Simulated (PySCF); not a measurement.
Do core-level shifts follow atomic charges?

Species: C4H6NO (charge +1).
Geometry (GFN2-xTB, Å), atoms numbered from 1 in this order:
```xyz
12
C4H6NO angstrom
C     -2.3792   -0.3759    0.3286
N     -1.0863   -0.2575   -0.1163
C     -0.0119   -0.1710   -0.5189
C      1.3459    0.0084   -0.8382
C      2.1465    0.6232    0.3532
O      1.6801    0.9146    1.3985
H     -2.6336   -1.4322    0.4424
H     -2.4691    0.1256    1.2957
H     -3.0597    0.0892   -0.3881
H      1.8101   -0.9493   -1.1003
H      1.4542    0.6783   -1.6991
H      3.2043    0.7459    0.0811
```

Binding energies: PySCF 2.14.0, delta-SCF UKS SCAN, pcX-2 on the ionised atom, pcseg-1 elsewhere, spin-free X2C. Charges: PBE0/pcSseg-1 ground-state density, for the ionised atom.

```
atom                    environment  C 1s (eV)  Mulliken (e)  IAO (e)  Hirshfeld (e)  ESP (e)
  C4  sp3 carbon next to a carbonyl     297.76        -0.271   -0.383         -0.023   -0.280
  C1                N-methyl carbon     298.11        -0.057   -0.329         +0.011   -0.431
  C5                aldehyde carbon     298.98        +0.273   +0.290         +0.185   +0.507
  C3           triply bonded carbon     299.35        +0.459   +0.361         +0.257   +0.321
```

Q: How well does each charge scheme correlate with the binding energies over these sites?

A: Mulliken: r = 1.00, slope 2.2 eV per e; Hirshfeld: r = 1.00, slope 5.4 eV per e; IAO: r = 0.98, slope 1.8 eV per e; ESP: r = 0.88, slope 1.4 eV per e. On 4 points no scheme stands out.

Q: The point-charge model writes a binding energy as kq + V + constant, with V the potential of the other atoms' charges at the site. What does it give with the Mulliken charges?

A: V = Σ 14.40 eV Å × q/r over all other atoms: +12.70 eV at C4, +7.50 eV at C1, +2.08 eV at C5, -0.71 eV at C3. Fitting binding energy − V to q gives k = 20.3 eV per e and leaves an rms residual of 0.49 eV, against 0.05 eV for the fit on q alone. The model has no term for differences in relaxation between sites.

Spin contamination (⟨S²⟩ against 0.75 for a pure doublet) is marked for C 1s of C5 (0.86) and C 1s of C3 (0.88), which makes these values less certain. The species carries charge +1, so core ionisation leaves charge +2. Isolated species at its GFN2-xTB geometry (one conformer only).

Of two timed runs behind this (inputs of 12 atoms), the shorter took 12 s of wall time and the longer 59 s, on one thread of Intel Xeon Platinum 8559C (where recorded). For example: PBE0/pcSseg-1 NMR shielding, 12 s. Some hosts were shared with other jobs, which can slow a run.
